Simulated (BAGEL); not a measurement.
**C2H2ClF (1-chloro-2-fluoroethylene): HF/6-31G(d) (density fitting with qzvpp-jkfit, spherical functions)**

What is the vertical electron affinity of C2H2ClF (1-chloro-2-fluoroethylene) at HF/6-31G* (density fitting with qzvpp-jkfit, spherical functions)? 

Program for the calculation: BAGEL 1.2.2.

### 1 The system as given

The species is C2H2ClF (6 atoms), meant as a singlet with charge 0. SMILES: `F/C=C/Cl`. The coordinates come from a PBE0-D4/def2-TZVP relaxation.

Bond lengths: F1–C2 1.333 Å, C2–C3 1.320 Å, C3–Cl4 1.713 Å, C2–H5 1.083 Å, C3–H6 1.081 Å. Angles: F1–C2–C3 120.7°, C2–C3–Cl4 121.4°, F1–C2–H5 113.8°, C3–C2–H5 125.5°, C2–C3–H6 122.6°, Cl4–C3–H6 116.0°.

### 2 The energy at HF/6-31G(d) (density fitting with qzvpp-jkfit, spherical functions)

hf.json reads:

```json
{ "bagel": [

{
  "title": "molecule",
  "basis": "6-31gs.json",
  "df_basis": "qzvpp-jkfit",
  "angstrom": true,
  "geometry": [
    { "atom": "F", "xyz": [   -0.308300,    1.774900,    0.089700 ] },
    { "atom": "C", "xyz": [   -0.015000,    0.565100,   -0.386500 ] },
    { "atom": "C", "xyz": [    0.005100,   -0.486500,    0.411700 ] },
    { "atom": "Cl", "xyz": [    0.378700,   -2.049200,   -0.181100 ] },
    { "atom": "H", "xyz": [    0.191800,    0.551900,   -1.449500 ] },
    { "atom": "H", "xyz": [   -0.210300,   -0.420200,    1.469400 ] }
  ]
},
{ "title": "hf", "charge": 0 },
{ "title": "print", "file": "orbitals.molden", "orbitals": true }

]}
```

The basis set 6-31G* is read from a file made from the Basis Set Exchange's data (not shown).

The run is started by

```
$ BAGEL_NUM_THREADS=1 BAGEL hf.json > hf.out
```

The log of the run:

```text
* using 1 threads per process

  ===============================================================
  ===============================================================

  *** Geometry ***

  { "atom" : "F", "xyz" : [     -0.582603,      3.354075,      0.169508 ] },
  { "atom" : "C", "xyz" : [     -0.028346,      1.067884,     -0.730379 ] },
  { "atom" : "C", "xyz" : [      0.009638,     -0.919352,      0.778000 ] },
  { "atom" : "Cl", "xyz" : [      0.715639,     -3.872427,     -0.342229 ] },
  { "atom" : "H", "xyz" : [      0.362449,      1.042940,     -2.739158 ] },
  { "atom" : "H", "xyz" : [     -0.397409,     -0.794063,      2.776764 ] },

  Number of auxiliary basis functions:      391

  Since a DF basis is specified, we compute 2- and 3-index integrals:
    o Being stored without compression. Storage requirement is 0.013 GB

  Number of basis functions:       64
  Number of electrons      :       40

    * METHOD: MOLECULE                             0.14

  *** RHF ***

  === Nuclear Repulsion ===
   140.9940588448

      * DIIS with orbital gradients will be used.

  === RHF iteration (6-31gs.json) ===
      0       -635.68162710          0.01650353           0.03
      1       -635.75006502          0.00900570           0.03
      2       -635.77199462          0.00182954           0.03
      3       -635.77329682          0.00027708           0.03
      4       -635.77333982          0.00010883           0.03
      5       -635.77334671          0.00004205           0.03
      6       -635.77334767          0.00001194           0.03
      7       -635.77334775          0.00000333           0.03
      8       -635.77334776          0.00000152           0.03
      9       -635.77334776          0.00000047           0.03
     10       -635.77334776          0.00000015           0.03
     11       -635.77334776          0.00000007           0.03
     12       -635.77334776          0.00000003           0.03
     13       -635.77334776          0.00000001           0.03
     14       -635.77334776          0.00000000           0.03
    * SCF iteration converged.

    * Permanent dipole moment:
           (   -0.004326,    -0.081916,     0.092702) a.u.

    * METHOD: HF                                   0.52

    * METHOD: PRINT                                0.01

  ===============================================================
```

Wall time 0.79 s (1 thread of Arm Neoverse V1, shared host).

### 3 The doublet anion

job.json reads:

```json
{ "bagel" : [

{
  "title" : "molecule",
  "basis" : "6-31gs.json",
  "df_basis" : "qzvpp-jkfit",
  "angstrom" : true,
  "geometry" : [
    { "atom" : "F", "xyz" : [   -0.308300,    1.774900,    0.089700 ] },
    { "atom" : "C", "xyz" : [   -0.015000,    0.565100,   -0.386500 ] },
    { "atom" : "C", "xyz" : [    0.005100,   -0.486500,    0.411700 ] },
    { "atom" : "Cl", "xyz" : [    0.378700,   -2.049200,   -0.181100 ] },
    { "atom" : "H", "xyz" : [    0.191800,    0.551900,   -1.449500 ] },
    { "atom" : "H", "xyz" : [   -0.210300,   -0.420200,    1.469400 ] }
  ]
},
{ "title" : "uhf", "charge" : -1, "nopen" : 1 },
{ "title" : "print", "file" : "orbitals.molden", "orbitals" : true }

]}
```

The basis set 6-31G* is read from a file made from the Basis Set Exchange's data (not shown).

The run is started by

```
$ BAGEL_NUM_THREADS=1 BAGEL job.json > job.out
```

The log of the run:

```text
* using 1 threads per process

  ===============================================================
  ===============================================================

  *** Geometry ***

  { "atom" : "F", "xyz" : [     -0.582603,      3.354075,      0.169508 ] },
  { "atom" : "C", "xyz" : [     -0.028346,      1.067884,     -0.730379 ] },
  { "atom" : "C", "xyz" : [      0.009638,     -0.919352,      0.778000 ] },
  { "atom" : "Cl", "xyz" : [      0.715639,     -3.872427,     -0.342229 ] },
  { "atom" : "H", "xyz" : [      0.362449,      1.042940,     -2.739158 ] },
  { "atom" : "H", "xyz" : [     -0.397409,     -0.794063,      2.776764 ] },

  Number of auxiliary basis functions:      391

  Since a DF basis is specified, we compute 2- and 3-index integrals:
    o Being stored without compression. Storage requirement is 0.013 GB

  Number of basis functions:       64
  Number of electrons      :       40

    * METHOD: MOLECULE                             0.14

  *** Open-shell HF ***

  === Nuclear Repulsion ===
   140.9940588448

      * DIIS with orbital gradients will be used.

  === UHF iteration (6-31gs.json) ===
      0       -635.45393918          0.03554759           0.07
      1       -635.57112729          0.01871728           0.06
      2       -635.59596975          0.01016691           0.06
      3       -635.60575704          0.00169954           0.06
      4       -635.60805923          0.00095137           0.07
      5       -635.60918181          0.00048649           0.07
      6       -635.61005722          0.00018179           0.07
      7       -635.61034974          0.00013453           0.07
      8       -635.61054674          0.00009933           0.06
      9       -635.61097043          0.00007918           0.06
     10       -635.61122015          0.00006656           0.06
     11       -635.61146138          0.00005834           0.07
     12       -635.61175385          0.00005117           0.06
     13       -635.61205310          0.00004911           0.06
     14       -635.61206358          0.00004672           0.06
     15       -635.61203518          0.00002289           0.06
     16       -635.61206769          0.00001162           0.06
     17       -635.61207150          0.00000933           0.06
     18       -635.61207115          0.00000480           0.06
     19       -635.61207073          0.00000476           0.06
     20       -635.61207109          0.00000416           0.06
     21       -635.61207128          0.00000413           0.06
     22       -635.61207154          0.00000399           0.06
     23       -635.61207204          0.00000370           0.06
     24       -635.61207207          0.00000366           0.06
     25       -635.61207217          0.00000353           0.06
     26       -635.61207242          0.00000329           0.07
     27       -635.61207302          0.00000250           0.07
     28       -635.61207335          0.00000194           0.07
     29       -635.61207341          0.00000106           0.07
     30       -635.61207347          0.00000174           0.07
     31       -635.61207347          0.00000080           0.07
     32       -635.61207347          0.00000015           0.07
     33       -635.61207347          0.00000010           0.07
     34       -635.61207347          0.00000006           0.07
     35       -635.61207347          0.00000003           0.07
     36       -635.61207347          0.00000001           0.07
     37       -635.61207347          0.00000001           0.07
    * SCF iteration converged.

    * S^2 (UHF) is 0.9136

    * Permanent dipole moment:
           (    0.237592,    -1.395196,    -0.026563) a.u.

    * METHOD: UHF                                  2.56

    * METHOD: PRINT                                0.01

  ===============================================================
```

Run time: 2.8 s. Hardware: 1 thread of Arm Neoverse V1, shared host.

### 4 Outcome

Level: HF/6-31G* (density fitting with qzvpp-jkfit, spherical functions).

| quantity | value |
| --- | --- |
| singlet C2H2ClF: total energy | -635.77335 Eh |
| singlet C2H2ClF: dipole moment | 0.31 D |
| singlet C2H2ClF: HOMO energy | -10.10 eV |
| singlet C2H2ClF: LUMO energy | 4.39 eV |
| singlet C2H2ClF: HOMO–LUMO gap | 14.49 eV |
| doublet anion: total energy | -635.61207 Eh |
| doublet anion: ⟨S²⟩ | 0.914 |
| vertical electron affinity (to the doublet anion) | -4.388 eV |

In words: The anion lies 4.39 eV (423 kJ/mol) above the neutral: the electron isn't bound at this level, and such a value depends on the basis. Without diffuse functions anions come out too high. Hartree–Fock misses the correlation that binds many anions. ⟨S²⟩ (doublet anion) is 0.91 where a pure doublet has 0.75: the reference is spin-contaminated.
